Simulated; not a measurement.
`CSC(C)F` and `CCC(C)F` differ in one atom or group.

PBE0-D4/def2-TZVP geometries, multiplicity 1. Each molecule was computed in one conformer, which needn't be the lowest.

| property | `CSC(C)F` |
| --- | --- |
| HOMO energy (B3LYP/def2-TZVPP) / eV | -6.53 |
| LUMO energy (PBE0/def2-TZVPP) / eV | 0.80 |
| HOMO energy (PBE/def2-TZVPP) / eV | -5.50 |
| HOMO–LUMO gap (PBE/def2-TZVPP) / eV | 5.36 |
| HOMO–LUMO gap (B3LYP/def2-TZVPP) / eV | 7.02 |
| LUMO energy (ωB97M-V/def2-TZVPP) / eV | 2.47 |

Task: What does the change do to each property? (An estimate is asked.)

Result: Computed: 
| property | `CCC(C)F` | shift |
| --- | --- | --- |
| HOMO energy (B3LYP/def2-TZVPP) / eV | -8.79 | -2.26 |
| LUMO energy (PBE0/def2-TZVPP) / eV | 1.28 | 0.48 |
| HOMO energy (PBE/def2-TZVPP) / eV | -7.40 | -1.90 |
| HOMO–LUMO gap (PBE/def2-TZVPP) / eV | 7.87 | 2.51 |
| HOMO–LUMO gap (B3LYP/def2-TZVPP) / eV | 9.72 | 2.70 |
| LUMO energy (ωB97M-V/def2-TZVPP) / eV | 2.69 | 0.22 |

With PBE0 the HOMO falls by 2.22 eV and the LUMO rises by 0.48 eV, so the gap widens by about 2.70 eV. PBE moves the HOMO by -1.90 eV and ωB97M-V by -2.36 eV.

B3LYP here is the variant with VWN-RPA as its local correlation; programs differ in this.

Positive LUMOs are unbound, so they and the gaps depend on the basis.

Wall times of runs on species here (12 to 14 atoms): PBE0-D4/def2-TZVPP single point (2 runs), 2.6 to 3.3 s each; B97M-V/def2-TZVPP single point, 11 s; PBE0-D4/def2-TZVP relaxation (2 runs), 23 s each; PBE0-D4/def2-TZVP vibrational analysis, 3.2 min. They ran on 4 threads of Arm Neoverse V2 (where recorded). Some hosts were shared, so the times are rough. The program was a development build.
